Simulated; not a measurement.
# CH4BCl: the cost of one run

Computed with an electronic-structure code, driven from Python. Level of theory: Hartree-Fock/def2-SVPD.

### Step 1. The structure

Bond lengths: B1–C2 1.538 Å, C2–Cl3 1.768 Å, B1–H4 1.126 Å, B1–H5 1.237 Å, C2–H6 1.099 Å, C2–H7 1.101 Å. Angles: B1–C2–Cl3 110.4°, B1–C2–H6 107.9°, B1–C2–H7 111.5°, Cl3–C2–H6 109.3°, Cl3–C2–H7 108.6°, H6–C2–H7 109.2°, C2–B1–H4 122.2°, C2–B1–H5 121.4°, H4–B1–H5 116.4°.

No structure file is read: the coordinates are typed or built in the script.

### Step 2. Script

Input file ch4bcl.py:

```python
import dft

BASIS = "def2-SVPD"
FUNCTIONAL = "hf"

FIRST = [
    ("B", (-0.6663, -0.0443, -0.6049)),
    ("C", (0.4374, -0.139, 0.4624)),
    ("Cl", (1.2714, 1.4119, 0.6239)),
    ("H", (-1.3225, -0.9205, -0.8692)),
    ("H", (-0.9023, 1.0167, -1.195)),
    ("H", (1.1555, -0.9048, 0.1384)),
    ("H", (0.0265, -0.42, 1.4441)),
]
SECOND = [
    ("B", (4.8838, 1.1945, 4.5591)),
    ("C", (4.1615, 2.0077, 3.4713)),
    ("Cl", (2.4161, 1.7378, 3.5589)),
    ("H", (6.0028, 1.2189, 4.683)),
    ("H", (4.256, 0.5033, 5.3701)),
    ("H", (4.5322, 1.6686, 2.4942)),
    ("H", (4.3553, 3.0859, 3.5779)),
]

def energy(atoms, ghosts=()):
    molecule = dft.Crystal.molecule()
    for symbol, xyz in atoms:
        molecule = molecule.atom(symbol, xyz)
    calc = (
        molecule.calculation()
        .basis(gaussian=BASIS)
        .functional(FUNCTIONAL)
    )
    deck = calc.input()
    if ghosts:
        deck = deck.set(dft.key.basis.gaussian.ghost_atoms, [{"symbol": s, "position_ang": list(xyz)} for s, xyz in ghosts])
    return dft.Session.from_dict(deck).plan().execute().report["free_energy_ev"]

both = energy(FIRST + SECOND)
alone = energy(FIRST) + energy(SECOND)
ghosted = energy(FIRST, SECOND) + energy(SECOND, FIRST)
print(f"dimer {both:.6f} eV")
print(f"interaction, uncorrected   {(both - alone):8.3f} eV")
print(f"interaction, counterpoise  {(both - ghosted):8.3f} eV")
print(f"basis-set superposition    {(alone - ghosted):8.3f} eV")
```

### Step 3. What the engine is handed

The package turns the script's settings into the engine's input (first run):

```yaml
crystal:
  periodic: [false, false, false]
  atoms:
    - { symbol: B, position_ang: [-0.6663, -0.0443, -0.6049] }
    - { symbol: C, position_ang: [0.4374, -0.139, 0.4624] }
    - { symbol: Cl, position_ang: [1.2714, 1.4119, 0.6239] }
    - { symbol: H, position_ang: [-1.3225, -0.9205, -0.8692] }
    - { symbol: H, position_ang: [-0.9023, 1.0167, -1.195] }
    - { symbol: H, position_ang: [1.1555, -0.9048, 0.1384] }
    - { symbol: H, position_ang: [0.0265, -0.42, 1.4441] }
    - { symbol: B, position_ang: [4.8838, 1.1945, 4.5591] }
    - { symbol: C, position_ang: [4.1615, 2.0077, 3.4713] }
    - { symbol: Cl, position_ang: [2.4161, 1.7378, 3.5589] }
    - { symbol: H, position_ang: [6.0028, 1.2189, 4.683] }
    - { symbol: H, position_ang: [4.256, 0.5033, 5.3701] }
    - { symbol: H, position_ang: [4.5322, 1.6686, 2.4942] }
    - { symbol: H, position_ang: [4.3553, 3.0859, 3.5779] }
basis:
  gaussian:
    orbitals: def2-SVPD
hamiltonian:
  xc: hf
```

### Step 4. Running it

Run with:

```console
$ python ch4bcl.py
```

**Question.** How long does this script take on 1 thread of Arm Neoverse V2, shared host, and how much memory does it need?

About 10 s, with a peak of 0.5 GiB.
